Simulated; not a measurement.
The input, for the program:

```yaml
crystal:
  periodic: [false, false, false]
  atoms:
    - {symbol: Cl, position_ang: [0.000000, -0.697134, 1.696808]}
    - {symbol: Ge, position_ang: [0.000000, 0.627975, -0.046205]}
    - {symbol: Si, position_ang: [0.000000, -0.744178, -2.022417]}
basis:
  gaussian: {orbitals: cc-pVDZ}
total_charge: 1
magnetization: {spin_polarized: false, initial_magnetization: 4}
correlation: {method: bccd_t, electrons: outside_noble_gas}
scf: {lower_state_search: off}
output: {forces: true}
```

```sh
$ dft run in.yaml --threads 1 --pin off --events-out ev --progress --plain --max-ram 2393MiB
```

The program prints:

```
these checks for a lower state are left out or cut short: starts, cluster_reference, orbital_swaps, neighbouring_geometries, increment
708 factors; integrals over basis functions are off by at most 8.8e-4 eV
mean field evaluation 1: about -76825.4727 eV, gradient 2.1e1 eV
mean field evaluation 2: about -76825.6284 eV, gradient 2.1e1 eV
mean field evaluation 4: about -76828.2844 eV, gradient 2.6e0 eV
mean field evaluation 8: about -76828.5701 eV, gradient 5.9e-1 eV
mean field evaluation 16: about -76828.6178 eV, gradient 8.1e-2 eV
mean field -76828.61836701 eV, -2823.3996486798 hartree, gradient 2.0e-6 eV, S^2 6.000000; 0 other end points of the search recorded, 0 dependent functions left out
24 core orbitals not correlated: weight in the atoms' cores, before any rotation towards them, 1.000 or more for the frozen orbitals, at most 0.001 for the correlated occupied ones
reference -76828.61836701 eV, -2823.3996486798 hartree; 9, 5 occupied and 30, 34 virtual orbitals, 708 factors
second order -6.26921373 eV of doubles, -0.04640094 eV of singles
cycle   1  -6.90238536 eV  change   -5.9e-1 eV  update   1.0e-1
cycle   2  -7.15204731 eV  change   -2.5e-1 eV  update   4.8e-2
cycle   3  -7.25915693 eV  change   -1.1e-1 eV  update   4.0e-2
cycle   4  -7.26890312 eV  change   -9.7e-3 eV  update   2.6e-2
cycle   5  -7.27984708 eV  change   -1.1e-2 eV  update   1.7e-2
cycle   6  -7.28043283 eV  change   -5.9e-4 eV  update   1.0e-2
cycle   7  -7.28133366 eV  change   -9.0e-4 eV  update   5.1e-3
cycle   8  -7.28387121 eV  change   -2.5e-3 eV  update   2.4e-3
cycle   9  -7.28390536 eV  change   -3.4e-5 eV  update   1.2e-3
cycle  10  -7.28434801 eV  change   -4.4e-4 eV  update   8.0e-4
cycle  11  -7.28417535 eV  change    1.7e-4 eV  update   6.1e-4
cycle  12  -7.28462128 eV  change   -4.5e-4 eV  update   4.4e-4
cycle  13  -7.28460579 eV  change    1.5e-5 eV  update   2.8e-4
cycle  14  -7.28454498 eV  change    6.1e-5 eV  update   1.5e-4
cycle  15  -7.28446272 eV  change    8.2e-5 eV  update   6.5e-5
cycle  16  -7.28446861 eV  change   -5.9e-6 eV  update   2.8e-5
cycle  17  -7.28448035 eV  change   -1.2e-5 eV  update   1.4e-5
cycle  18  -7.28448395 eV  change   -3.6e-6 eV  update   7.5e-6
cycle  19  -7.28448395 eV  change    6.3e-9 eV  update   3.4e-6
cycle  20  -7.28448218 eV  change    1.8e-6 eV  update   1.7e-6
cycle  21  -7.28448217 eV  change    8.8e-9 eV  update   7.4e-7
cycle  22  -7.28448241 eV  change   -2.3e-7 eV  update   4.0e-7
perturbative correction -0.33030317 eV, -0.0121384176 hartree
the calculation of the forces begins
Total energy: -76836.23315259 eV, -2823.6794868882 hartree
Atom 0 at     0.000000    -0.697134     1.696808 Å, force     0.000000     0.364762    -0.156608 eV/Å
Atom 1 at     0.000000     0.627975    -0.046205 Å, force    -0.000000    -0.803860    -0.163683 eV/Å
Atom 2 at     0.000000    -0.744178    -2.022417 Å, force    -0.000000     0.439098     0.320291 eV/Å
Dipole moment:    -0.000000     0.030023    -0.738229 e Å
Checks for a lower state left out: starts, cluster_reference, orbital_swaps, neighbouring_geometries, increment
```

Forces (eV/Å):
```
Cl   0.000  0.365 -0.157
Ge   0.000 -0.804 -0.164
Si   0.000  0.439  0.320
```

The singles that turn the determinant into the Brueckner one have T1 = 0.064.

Ran on 1 thread of Intel Xeon Platinum 8488C, shared host: 11 s wall, 0.27 GiB peak host memory.
